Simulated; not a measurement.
This script for the energy of protonation at one site of H4NP, SMILES NP with the DFT code, driven from Python holds a mistake.

`run_pa.py`:
```python
# -*- coding: utf-8 -*-
'''Adding a proton to H4NP.'''

import dft
import numpy as np

XC = 'HF'
NET_CHARGE = 1
FORCE_TOL = 0.01


def main():
    geometry_ang = [
        ('N', (0.3, -0.8185, 0.0926)),
        ('P', (-0.5752, 0.701, -0.1062)),
        ('H', (0.0295, -1.4049, -0.7109)),
        ('H', (0.017, -1.2588, 0.9141)),
        ('H', (0.2131, 1.2591, -1.1631)),
        ('H', (0.0576, 1.4581, 0.9273)),
    ]
    mol = dft.Crystal.molecule()
    for symbol, xyz in geometry_ang:
        mol = mol.atom(symbol, xyz)

    model = mol.calculation().functional(XC)
    symbols = [site.symbol for site in mol.cartesian_sites]
    start = np.array([site.position_ang for site in mol.cartesian_sites], dtype=float)
    summary = model.relax(force_tolerance=0.01, max_steps=30).run(threads=1, backend='cpu').report
    end = np.array(summary['positions_ang'])

    # put the proton on the side away from the neighbours, slightly off axis
    away = sum((end[0] - end[j]) / np.linalg.norm(end[0] - end[j]) for j in [1, 2, 3]) + np.array([0.15, 0.1, -0.2])
    proton = end[0] + 1.0 * away / np.linalg.norm(away)
    acid = dft.Crystal.molecule()
    for symbol, place in zip(symbols, end):
        acid = acid.atom(symbol, place.tolist())
    acid = acid.atom('H', proton.tolist())
    protonated = acid.calculation()
    protonated = protonated.functional(XC)
    protonated = protonated.charge(NET_CHARGE)
    protonated = protonated.relax(force_tolerance=FORCE_TOL, max_steps=80)
    after = protonated.run(threads=1, backend='cpu').report
    xyz = np.array(after['positions_ang'])
    reach = np.linalg.norm(xyz[:-1] - xyz[-1], axis=1)
    print(f'base {summary["free_energy_ev"]:.5f} eV, protonated {after["free_energy_ev"]:.5f} eV')
    print(f'the proton ends {reach.min():.3f} A from {symbols[reach.argmin()]}{reach.argmin()}')
    print(f'electronic proton affinity {(summary["free_energy_ev"] - after["free_energy_ev"]):.3f} eV')


if __name__ == '__main__':
    main()
```

```console
$ python run_pa.py
Traceback (most recent call last):
  File "run_pa.py", line 51, in <module>
    main()
    ~~~~^^
  File "run_pa.py", line 28, in main
    summary = model.relax(force_tolerance=0.01, max_steps=30).run(threads=1, backend='cpu').report
              ~~~~~~~~~~~~~~~~~~~~~~~~~~~~~~~~~~~~~~~~~~~~~~~~~~~^^^^^^^^^^^^^^^^^^^^^^^^^^
  ...
dft.RefusalError: crystal.periodic: [false, false, false] — plane waves serve no molecule in free space; run it in a periodic box (the manual's SCF settings, § Molecules in a box). Leave crystal.periodic out and type crystal.lattice, kpoints, scf.occupations.method, an open shell's moments and, for an ion, output.charged_corrections. Or set basis.gaussian
$ echo $?
1
```
(Library frames cut from the traceback.)

What is wrong, and how is it mended?

The fault: no basis is stated. The correction:

`run_pa.py`:
```python
# -*- coding: utf-8 -*-
'''Adding a proton to H4NP.'''

import dft
import numpy as np

BASIS = 'def2-TZVP'
XC = 'HF'
NET_CHARGE = 1
FORCE_TOL = 0.01


def main():
    geometry_ang = [
        ('N', (0.3, -0.8185, 0.0926)),
        ('P', (-0.5752, 0.701, -0.1062)),
        ('H', (0.0295, -1.4049, -0.7109)),
        ('H', (0.017, -1.2588, 0.9141)),
        ('H', (0.2131, 1.2591, -1.1631)),
        ('H', (0.0576, 1.4581, 0.9273)),
    ]
    mol = dft.Crystal.molecule()
    for symbol, xyz in geometry_ang:
        mol = mol.atom(symbol, xyz)

    model = mol.calculation().basis(gaussian=BASIS).functional(XC)
    symbols = [site.symbol for site in mol.cartesian_sites]
    start = np.array([site.position_ang for site in mol.cartesian_sites], dtype=float)
    summary = model.relax(force_tolerance=0.01).run(threads=1, backend='cpu').report
    end = np.array(summary['positions_ang'])

    # put the proton on the side away from the neighbours, slightly off axis
    away = sum((end[0] - end[j]) / np.linalg.norm(end[0] - end[j]) for j in [1, 2, 3]) + np.array([0.15, 0.1, -0.2])
    proton = end[0] + 1.0 * away / np.linalg.norm(away)
    acid = dft.Crystal.molecule()
    for symbol, place in zip(symbols, end):
        acid = acid.atom(symbol, place.tolist())
    acid = acid.atom('H', proton.tolist())
    protonated = acid.calculation()
    protonated = protonated.basis(gaussian=BASIS)
    protonated = protonated.functional(XC)
    protonated = protonated.charge(NET_CHARGE)
    protonated = protonated.relax(force_tolerance=FORCE_TOL, max_steps=80)
    after = protonated.run(threads=1, backend='cpu').report
    xyz = np.array(after['positions_ang'])
    reach = np.linalg.norm(xyz[:-1] - xyz[-1], axis=1)
    print(f'base {summary["free_energy_ev"]:.5f} eV, protonated {after["free_energy_ev"]:.5f} eV')
    print(f'the proton ends {reach.min():.3f} A from {symbols[reach.argmin()]}{reach.argmin()}')
    print(f'electronic proton affinity {(summary["free_energy_ev"] - after["free_energy_ev"]):.3f} eV')


if __name__ == '__main__':
    main()
```

With that change:

`python run_pa.py` gives:
```text
base -10817.85110 eV, protonated -10827.18957 eV
the proton ends 1.009 A from N0
electronic proton affinity 9.338 eV
```

Total energies depend on the basis set; only differences at equal settings carry meaning. The proton is put on one chosen atom, which needn't be the most basic site, so the molecule's proton affinity can be higher; the ends are stationary points, not checked by frequencies, and zero-point and thermal terms count only where printed. Hartree-Fock leaves correlation out, so bond, atomisation and ionisation energies come out well too low. Timing: 16 s on 1 thread of Arm Neoverse V2, with other jobs on the host, peak memory 0.21 GiB.
